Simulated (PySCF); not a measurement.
Isomers of C4H8. All species are isolated molecules in the gas phase. One relaxed conformer stands for each flexible species; it need not be the lowest. Strings in code marks are SMILES.

The HOMO–LUMO gap from two functionals at the same geometries (CAM-B3LYP-D3(BJ)/def2-TZVP), both in PySCF: PBE-D3(BJ)/def2-TZVP and TPSSh-D3(BJ)/def2-TZVP. 

| species | TPSSh-D3(BJ)/def2-TZVP (eV) |
|---|---|
| `CC1CC1` | 8.51 |
| `C=CCC` (C–C–C–C torsion 120°) | 6.71 |
| `CC(=C)C` | 6.58 |
| `C/C=C/C` | 6.62 |
| `C(=C/C)/C` | 6.66 |
| `C1CCC1` | 8.94 |

Task: What does PBE-D3(BJ)/def2-TZVP give for each?

Result: 
- `CC1CC1`: 7.39
- `C=CCC` (C–C–C–C torsion 120°): 5.64
- `CC(=C)C`: 5.51
- `C/C=C/C`: 5.53
- `C(=C/C)/C`: 5.58
- `C1CCC1`: 7.79
Over these rows, drawn at random from the members with no instability flagged (it was tested for open shells, ions and some series alone), PBE minus TPSSh-D3(BJ): mean -1.10 eV, from -1.15 eV to -1.07 eV.
